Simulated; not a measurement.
**Nudged elastic band run: BFH3Si**

Input file:

```yaml
crystal:
  periodic: [false, false, false]
  atoms:
    - { symbol: F, position_ang: [-0.508366, -2.334915, 0.609961] }
    - { symbol: B, position_ang: [0.25939, -1.290262, 0.635492] }
    - { symbol: Si, position_ang: [0.043305, 0.533653, -0.179762] }
    - { symbol: H, position_ang: [-1.196533, 0.85552, -0.9883] }
    - { symbol: H, position_ang: [1.259688, 0.732959, -1.048482] }
    - { symbol: H, position_ang: [0.142516, 1.503035, 0.971101] }
magnetization:
  spin_polarized: true
  initial_magnetization: 1
basis:
  gaussian: { orbitals: def2-SVP }
hamiltonian:
  xc: lda
neb:
  order_check: false
  images: 8
  f_tol: 0.03
  max_iterations: 60
  climbing: false
  final_atoms:
    - { symbol: F, position_ang: [-0.04166025, -2.06197889, -0.05922909] }
    - { symbol: B, position_ang: [0.5445057, -0.88203339, 0.05881208] }
    - { symbol: Si, position_ang: [-0.48097709, 0.78158886, -0.05454803] }
    - { symbol: H, position_ang: [-1.96372055, 0.88977007, -0.27367652] }
    - { symbol: H, position_ang: [1.75463717, -0.84545613, 0.24402626] }
    - { symbol: H, position_ang: [0.18721502, 2.11809948, 0.0846253] }
  initial_path:
    images:
      - { positions_ang: [[-0.508366, -2.334915, 0.609961], [0.25939, -1.290262, 0.635492], [0.043305, 0.533653, -0.179762], [-1.196533, 0.85552, -0.9883], [1.259688, 0.732959, -1.048482], [0.142516, 1.503035, 0.971101]] }
      - { positions_ang: [[-0.45487767, -2.2974564, 0.56564473], [0.30071493, -1.24283136, 0.5697935], [0.02025896, 0.56887899, -0.2078658], [-1.24629139, 0.87758022, -0.949731], [1.23973687, 0.55490004, -0.90632125], [0.14045831, 1.53891851, 0.92848982]] }
      - { positions_ang: [[-0.40138934, -2.25999779, 0.52132846], [0.34203985, -1.19540073, 0.50409499], [-0.00278708, 0.60410499, -0.23596959], [-1.29604978, 0.89964043, -0.911162], [1.21978573, 0.37684109, -0.7641605], [0.13840061, 1.57480202, 0.88587864]] }
      - { positions_ang: [[-0.34790101, -2.22253919, 0.47701219], [0.38336478, -1.14797009, 0.43839649], [-0.02583312, 0.63933098, -0.26407339], [-1.34580817, 0.92170065, -0.872593], [1.1998346, 0.19878213, -0.62199975], [0.13634292, 1.61068553, 0.84326746]] }
      - { positions_ang: [[-0.29441268, -2.18508059, 0.43269592], [0.4246897, -1.10053946, 0.37269799], [-0.04887916, 0.67455697, -0.29217719], [-1.39556656, 0.94376087, -0.834024], [1.17988347, 0.02072317, -0.479839], [0.13428522, 1.64656903, 0.80065628]] }
      - { positions_ang: [[-0.24255648, -2.15475435, 0.35834146], [0.45636922, -1.05518072, 0.30862244], [-0.10713272, 0.7021054, -0.27826453], [-1.48080962, 0.94756643, -0.75462139], [1.23487782, -0.15465629, -0.33622697], [0.13925178, 1.71490953, 0.70215898]] }
      - { positions_ang: [[-0.19233243, -2.13156049, 0.25394883], [0.47840334, -1.01189389, 0.24616985], [-0.20059381, 0.72197627, -0.2223354], [-1.60153735, 0.93311734, -0.63438517], [1.36481766, -0.32735625, -0.19116367], [0.15124259, 1.81570702, 0.54777556]] }
      - { positions_ang: [[-0.14210837, -2.10836662, 0.14955619], [0.50043746, -0.96860706, 0.18371726], [-0.29405491, 0.74184713, -0.16640628], [-1.72226508, 0.91866825, -0.51414895], [1.4947575, -0.50005621, -0.04610036], [0.1632334, 1.91650451, 0.39339214]] }
      - { positions_ang: [[-0.09188431, -2.08517275, 0.04516355], [0.52247158, -0.92532022, 0.12126467], [-0.387516, 0.761718, -0.11047716], [-1.84299282, 0.90421916, -0.39391273], [1.62469734, -0.67275617, 0.09896295], [0.17522421, 2.01730199, 0.23900872]] }
      - { positions_ang: [[-0.04166025, -2.06197889, -0.05922909], [0.5445057, -0.88203339, 0.05881208], [-0.48097709, 0.78158886, -0.05454803], [-1.96372055, 0.88977007, -0.27367652], [1.75463717, -0.84545613, 0.24402626], [0.18721502, 2.11809948, 0.0846253]] }
```

Command:

```bash
$ dft run input.yaml --threads 1 --pin off --max-ram 2048MiB --backend cpu --events-out ev --progress --plain --runs-dir out
```

Output, in part (warnings, iteration lines, the closing report on the highest movable image, with atoms numbered from 0):

```
NEB end point (image 0): max|allowed force component| = 2.181e-3 eV/Å (the criterion of neb.relax_end_points is 1.000e-2)
NEB end point (image 9): max|allowed force component| = 1.530e-2 eV/Å (the criterion of neb.relax_end_points is 1.000e-2)
NEB iter   1: max|band force component| = 3.615e0 eV/Å  barrier→ = 1.7278 eV  barrier← = 2.5911 eV  Δτ_max = 0.1997 Å  (313 SCF iters)
NEB iter   2: max|band force component| = 1.631e0 eV/Å  barrier→ = 1.0761 eV  barrier← = 1.9394 eV  Δτ_max = 0.2000 Å  (263 SCF iters)
NEB iter   3: max|band force component| = 1.038e0 eV/Å  barrier→ = 0.5771 eV  barrier← = 1.4403 eV  Δτ_max = 0.1829 Å  (257 SCF iters)
NEB iter   4: max|band force component| = 6.196e-1 eV/Å  barrier→ = 0.4442 eV  barrier← = 1.3074 eV  Δτ_max = 0.0781 Å  (230 SCF iters)
NEB iter   5: max|band force component| = 4.315e-1 eV/Å  barrier→ = 0.4286 eV  barrier← = 1.2918 eV  Δτ_max = 0.1041 Å  (225 SCF iters)
NEB iter   6: max|band force component| = 1.631e-1 eV/Å  barrier→ = 0.4161 eV  barrier← = 1.2794 eV  Δτ_max = 0.0665 Å  (227 SCF iters)
NEB iter   7: max|band force component| = 1.727e-1 eV/Å  barrier→ = 0.4157 eV  barrier← = 1.2789 eV  Δτ_max = 0.0345 Å  (221 SCF iters)
NEB iter   8: max|band force component| = 8.880e-2 eV/Å  barrier→ = 0.4158 eV  barrier← = 1.2791 eV  Δτ_max = 0.0603 Å  (218 SCF iters)
NEB iter   9: max|band force component| = 1.209e-1 eV/Å  barrier→ = 0.4176 eV  barrier← = 1.2809 eV  Δτ_max = 0.0278 Å  (218 SCF iters)
NEB iter  10: max|band force component| = 1.611e-1 eV/Å  barrier→ = 0.4168 eV  barrier← = 1.2800 eV  Δτ_max = 0.0141 Å  (211 SCF iters)
NEB iter  11: max|band force component| = 4.771e-2 eV/Å  barrier→ = 0.4166 eV  barrier← = 1.2799 eV  Δτ_max = 0.0053 Å  (211 SCF iters)
NEB iter  12: max|band force component| = 1.884e-2 eV/Å  barrier→ = 0.4166 eV  barrier← = 1.2798 eV  Δτ_max = 0.0000 Å  (420 SCF iters)
Total energy: -11255.32328928 eV, -413.6255017489 hartree
Atom 0 at     0.106305    -2.299130     0.217818 Å, force    -0.007725    -0.003431     0.007004 eV/Å
Atom 1 at     0.288447    -1.042035     0.557224 Å, force    -0.011730    -0.013258     0.031500 eV/Å
Atom 2 at    -0.405762     0.641532     0.082112 Å, force     0.025862    -0.009458    -0.008727 eV/Å
Atom 3 at    -1.310912     1.114623    -1.048329 Å, force     0.011708    -0.009363    -0.002290 eV/Å
Atom 4 at     0.945871    -0.204994    -0.454338 Å, force    -0.009674     0.037245    -0.044681 eV/Å
Atom 5 at     0.376050     1.789995     0.645523 Å, force    -0.008441    -0.001734     0.017195 eV/Å
Dipole moment:    -0.116603     0.288022    -0.129596 e Å
```

It converged. No image climbed, so the highest image needn't sit at the top of the path.

Final band (atoms are numbered from 1 in the order of the input):

```csv
image,path coordinate (Å),energy (eV),Si3–H5 (Å),B2–H5 (Å)
0,0.00,0.00,1.51,2.82
1,0.44,0.02,1.51,2.70
2,0.88,0.12,1.52,2.41
3,1.32,0.31,1.55,1.96
4,1.77,0.42,1.68,1.47
5,2.21,0.19,2.04,1.27
6,2.65,-0.42,2.48,1.23
7,3.09,-0.66,2.67,1.23
8,3.53,-0.81,2.73,1.22
9,3.97,-0.86,2.78,1.22
```

Time of the run: 2.9 min on 1 thread of AMD EPYC (Zen 3) (shared host), peak memory 0.12 GiB.
